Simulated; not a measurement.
Input file for the program: R-CCSD(T)/aug-cc-pVDZ on CH4O (SMILES CO) with ghost functions.

Input:
```yaml
crystal:
  periodic: [false, false, false]
  atoms:
    - {symbol: C, position_ang: [-0.20611449, -0.59770118, 3.69567389]}
    - {symbol: O, position_ang: [-0.33819690, 0.72278548, 3.19876118]}
    - {symbol: H, position_ang: [-0.98209418, -1.26735530, 3.30587407]}
    - {symbol: H, position_ang: [-0.31271587, -0.54656216, 4.77879862]}
    - {symbol: H, position_ang: [0.77524923, -1.03068876, 3.46765230]}
    - {symbol: H, position_ang: [-0.24588135, 0.69338326, 2.23819135]}
basis:
  gaussian:
    orbitals: aug-cc-pVDZ
    ghost_atoms:
      - {symbol: C, position_ang: [0.70193346, 0.20810356, 0.02380111]}
      - {symbol: C, position_ang: [-0.60631052, 0.02689425, -0.10075928]}
      - {symbol: H, position_ang: [1.16581124, 1.16679141, -0.17398941]}
      - {symbol: H, position_ang: [1.36149892, -0.59620320, 0.32679066]}
      - {symbol: H, position_ang: [-1.06908126, -0.93283649, 0.09546946]}
      - {symbol: H, position_ang: [-1.26629227, 0.82981238, -0.40593051]}
magnetization: {spin_polarized: false}
correlation: {method: ccsd_t, electrons: outside_noble_gas}
scf: {lower_state_search: off}
```

The head of its log:

```
WARN dft: RAYON_NUM_THREADS=2 ignored (pool sized by the plan → 2); use --threads N
Functional definition: HF
these checks for a lower state are left out or cut short: stability, starts, cluster_reference, orbital_swaps, neighbouring_geometries, increment
integrals: 0.48 GiB planned
1377 factors; integrals over basis functions are off by at most 1.0e-3 eV
mean field: 0.41 GiB planned
mean field evaluation 1: about -3129.0723 eV, gradient 3.0e1 eV
mean field evaluation 2: about -3129.0725 eV, gradient 3.0e1 eV
mean field evaluation 4: about -3130.9626 eV, gradient 2.7e0 eV
mean field evaluation 8: about -3130.9839 eV, gradient 1.1e-4 eV
mean field -3130.98388342 eV, -115.0615354584 hartree, gradient 1.1e-6 eV, S^2 0.000000; 0 other end points of the search recorded, 0 dependent functions left out
2 core orbitals not correlated
reference -3130.98388342 eV, -115.0615354584 hartree; 7, 7 occupied and 155, 155 virtual orbitals, 1377 factors
```

Q: What total energy does the run end on?

A: -115.4562 hartree (reference determinant -115.0615, T1 diagnostic 0.011).
